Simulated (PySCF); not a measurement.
A series of substituents X on one scaffold: NC-X. All species are isolated molecules in the gas phase. One relaxed conformer stands for each flexible species; it need not be the lowest. Strings in code marks are SMILES.

These are B3LYP-D3(BJ)/def2-TZVP run with PySCF values and carry that method's errors. B3LYP has the VWN-RPA correlation part, as in Gaussian. Excitations are Tamm–Dancoff values on a coarser integration grid. The basis has no diffuse functions, so Rydberg states are missing or too high.

```csv
species,S1 excitation (TDA) (eV),LUMO (eV),T1 excitation (TDA) (eV),dipole moment (D),S1 oscillator strength
X = ethyl,7.73,–,6.44,4.11,0.000
X = silyl (`N#C[SiH3]`),7.01,-0.83,–,3.51,0.000
X = vinyl (`C(C#N)=C`),6.13,-1.94,3.77,4.01,0.000
X = cyanomethyl,7.54,-0.74,6.37,3.85,0.001
```
